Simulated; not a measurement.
Compare A (`O=CCC=O`) with its isomer B (`CC(=O)C=O`).

Isolated molecules relaxed with PBE0-D4/def2-TZVP; ΔE leaves out vibrations. CCSD(T)/CBS adds triple-zeta CCSD(T) − MP2 to the extrapolated MP2 energy (def2 sets, frozen cores). Functionals use def2-TZVPP. Each species was taken in one conformer, which may not be the lowest.

Q: Which is lower in electronic energy at CCSD(T)/CBS, and by how much? (Best estimate.)

A: Computed: B, by 19.3 kJ/mol.

Q: Give E(B) − E(A) in kJ/mol with CCSD(T)/def2-SVP, PBE0-D4, BLYP-D4, CCSD/def2-TZVPP, MP2/def2-TZVPP, LDA (SPW92), PBE-D4. (Best estimate.)

A: the program gave: CCSD(T)/def2-SVP -21.9, PBE0-D4 -17.2, BLYP-D4 -17.0, CCSD/def2-TZVPP -18.8, MP2/def2-TZVPP -19.5, LDA (SPW92) -16.2, PBE-D4 -15.3. None reverses the order clearly.

Q: Does the order hold for the free energy at 298.15 K (harmonic terms from PBE0-D4)? (Estimate.)

A: Computed: Yes: G(B) − G(A) = -18.8 kJ/mol, for one conformer each. Modes under 60 cm⁻¹, often nearly free rotors, make the harmonic entropy too high.

Largest T1 diagnostic: 0.016.

Leaving LDA and LC-ωPBE aside and taking each functional with its dispersion term where it has one, the values, not all of them listed here, spread over 4.5 kJ/mol, from CAM-B3LYP-D4 to revPBE-D4.

Wall-clock times of runs on species here (9 atoms): LC-wPBE/def2-TZVPP single point, 2.4 s; PBE-D4/def2-TZVPP single point (2 runs), 2.2 to 3.9 s each; CCSD(T)/def2-SVP single point (2 runs), 4 to 8.5 s each; PBE0-D4/def2-TZVP vibrational analysis (2 runs), 1.8 to 5.7 min each. They ran on 2 threads of Arm Neoverse V2 (where recorded). Some hosts were shared, so the times are rough. The program was a development build.
